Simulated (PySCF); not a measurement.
A molecule has these computed properties:

- orbital gap (PBE0/def2-TZVPD, PySCF; gas phase, geometry B3LYP-D3(BJ)/def2-SVP) = 8.90 eV
- orbital gap (PBE/def2-TZVPD, PySCF; gas phase, geometry B3LYP-D3(BJ)/def2-SVP) = 6.22 eV
- highest occupied level (B3LYP/def2-TZVPD, PySCF; gas phase, geometry B3LYP-D3(BJ)/def2-SVP) = -16.19 eV
- highest occupied level (PBE0/def2-TZVPD, PySCF; gas phase, geometry B3LYP-D3(BJ)/def2-SVP) = -16.42 eV
- orbital gap (B3LYP/def2-TZVPD, PySCF; gas phase, geometry B3LYP-D3(BJ)/def2-SVP) = 8.36 eV
- highest occupied level (PBE/def2-TZVPD, PySCF; gas phase, geometry B3LYP-D3(BJ)/def2-SVP) = -14.91 eV

**Question.** Identify it.
A) CAuO+ (SMILES [O+]#[C-]->[Au+])
B) H3O3Ti+ (SMILES [OH][Ti+]([OH])[OH])
C) CH2, in its lowest closed-shell singlet state (SMILES [CH2])
D) C2H5O2+ (SMILES COC=[OH+])

**Answer.** D, C2H5O2+ (SMILES COC=[OH+]). The others differ: H3O3Ti+ (SMILES [OH][Ti+]([OH])[OH]) has orbital gap 3.72 eV (PBE/def2-TZVPD, PySCF; gas phase, geometry PBE0-D3(BJ)/def2-SVP) and orbital gap 5.70 eV (B3LYP/def2-TZVPD, PySCF; gas phase, geometry PBE0-D3(BJ)/def2-SVP); singlet CH2 (SMILES [CH2]; the ground state is a triplet) has orbital gap 0.93 eV (PBE/def2-TZVPD, PySCF; gas phase, geometry B3LYP-D3(BJ)/def2-TZVPD) and highest occupied level -5.95 eV (PBE/def2-TZVPD, PySCF; gas phase, geometry B3LYP-D3(BJ)/def2-TZVPD); CAuO+ (SMILES [O+]#[C-]->[Au+]) has orbital gap 3.51 eV (PBE/def2-TZVPD, PySCF; gas phase, geometry B3LYP-D3(BJ)/def2-TZVP) and orbital gap 6.01 eV (PBE0/def2-TZVPD, PySCF; gas phase, geometry B3LYP-D3(BJ)/def2-TZVP).
